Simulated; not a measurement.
The gradient vanishes at this geometry of SH2 (point group D∞h).

```xyz
3

S      0.0000     0.0000     0.0000
H      0.0000     0.0000     1.3178
H      0.0000     0.0000    -1.3178
```
Charge 0, spin multiplicity 1.

Is this stationary point a minimum or a saddle point for B3LYP (VWN5)-D3(BJ)/def2-TZVP, restricted? Give the evidence from the Hessian.

Saddle of order 2, 1844i, 1844i cm⁻¹. Modes (cm⁻¹): 1844i, 1844i, 2783, 2944. The lowest imaginary mode moves mainly H2, H3. Stepping along it and relaxing lowers the energy by 70.7 kcal/mol: the bonds are kept, in a shape that is bent, 93° (that point against this one: sorted bond angles differing by up to 87°), and the point group is then C2v (minimum). The finite-difference Hessian keeps the D3 coordination weights fixed.
